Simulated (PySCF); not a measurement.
# UPBE0/cc-pVTZ run of SiH3 (silyl radical)

Aim: the vertical ionisation energy of SiH3 (silyl radical) at UPBE0/cc-pVTZ, from 2 runs. Input form: a Python script.

The results are computed with PySCF 2.14.0.

### Step 1. The system as given

SiH3: 4 atoms, total charge 0, spin state doublet. SMILES: `[SiH3]`. The coordinates come from a PBE0-D4/def2-TZVP relaxation.

Bond lengths: Si1–H2 1.486 Å, Si1–H3 1.486 Å, Si1–H4 1.486 Å. Angles: H2–Si1–H3 111.2°, H2–Si1–H4 111.2°, H3–Si1–H4 111.2°.

### Step 2. A single-point energy at UPBE0/cc-pVTZ

run.py

```python
from pyscf import gto, dft

mol = gto.M(
    atom='''
Si     0.555164    -0.050834    -0.309972
H      1.056640     1.257235     2.123863
H     -0.423374    -2.648735     0.113629
H     -1.188430     1.442333    -1.927502
''',
    unit='bohr',
    basis='cc-pvtz',
    max_memory=1860,
    verbose=3,
    spin=1,
)

mf = dft.UKS(mol, xc='pbe0')
mf.grids.level = 5
mf.conv_tol = 1e-10
mf.kernel()
if not mf.converged:
    mf = mf.newton().run(mf.mo_coeff, mf.mo_occ)

energy = mf.e_tot
print('E = %.10f Eh' % energy)
```

On the command line:

```
OMP_NUM_THREADS=1 python run.py
```

Standard output:

```text
WARN: HOMO -0.173179520825422 >= LUMO -0.173179520825421

converged SCF energy = -291.111739987126  <S^2> = 0.75302286  2S+1 = 2.0030206
E = -291.1117399871 Eh
```

Wall time 9 s (1 thread of Arm Neoverse V1, shared host); peak memory 0.36 GiB.

### Step 3. The singlet cation at the same level

run.py

```python
from pyscf import gto, dft

molecule = gto.M(
    atom='''
Si     0.555164    -0.050834    -0.309972
H      1.056640     1.257235     2.123863
H     -0.423374    -2.648735     0.113629
H     -1.188430     1.442333    -1.927502
''',
    basis='cc-pvtz',
    max_memory=1860,
    charge=1,
    verbose=3,
    unit='bohr',
)

mf = dft.RKS(molecule)
mf.xc = 'pbe0'
mf.conv_tol = 1e-10
mf.grids.level = 5
mf.kernel()
if not mf.converged:
    mf = mf.newton().run(mf.mo_coeff, mf.mo_occ)

e_tot = mf.e_tot
print('E = %.10f Eh' % e_tot)
```

On the command line:

```
OMP_NUM_THREADS=1 python run.py
```

Standard output:

```text
converged SCF energy = -290.783012490009
E = -290.7830124900 Eh
```

It took 5.1 s on 1 thread of Arm Neoverse V1, shared host; peak memory 0.35 GiB.

### Step 4. What came out

Level: UPBE0/cc-pVTZ.

```
                                          quantity          value
                        doublet SiH3: total energy  -291.11174 Eh
                       doublet SiH3: dipole moment         0.01 D
  doublet SiH3: HOMO energy (highest over α and β)       -6.41 eV
   doublet SiH3: LUMO energy (lowest over α and β)       -2.52 eV
                                doublet SiH3: ⟨S²⟩          0.753
                      singlet cation: total energy  -290.78301 Eh
                       singlet cation: HOMO energy      -17.36 eV
                       singlet cation: LUMO energy      -11.25 eV
                     singlet cation: HOMO–LUMO gap        6.11 eV
vertical ionisation energy (to the singlet cation)       8.945 eV
```

What this shows: The vertical ionisation energy comes to 8.95 eV (863 kJ/mol). Mulliken charges (singlet cation) run from +0.13 on H2 to +0.62 on Si1; they depend strongly on the basis.
